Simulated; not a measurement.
Molecule: methanedithione, CS2 (charge 0, singlet). 
Geometry from a B3LYP-D3(BJ)/def2-TZVP optimisation:
SMILES: [S+]#C[S-]
```xyz
3

S      0.0000     0.0000    -1.5527
C      0.0000     0.0000     0.0000
S      0.0000     0.0000     1.5527
```
Charge 0, spin multiplicity 1.

Atomisation energy built up term by term with the program (kcal/mol; UHF references for open shells; valence terms freeze the core; atomic spin-orbit terms are left out). CBS marks a two-point X^-3 extrapolation of the correlation energy; Hartree-Fock from the larger set.

| term | basis | kcal/mol |
|---|---|---|
| Hartree-Fock | cc-pV(Q+d)Z | 164.44 |
| CCSD correlation | CBS(cc-pV(T+d)Z,cc-pV(Q+d)Z) | ? |
| (T) | CBS(cc-pV(T+d)Z,cc-pV(Q+d)Z) | ? |
| core correlation | cc-pwCVTZ | 1.79 |
| scalar relativity (X2C) | cc-pVTZ-DK against cc-pVTZ | -0.59 |
| sum: De |  | ? |

Task: Complete the blanks.

Result: 
- CCSD correlation, kcal/mol: 97.90
- (T), kcal/mol: 15.86
- sum: De, kcal/mol: 279.4
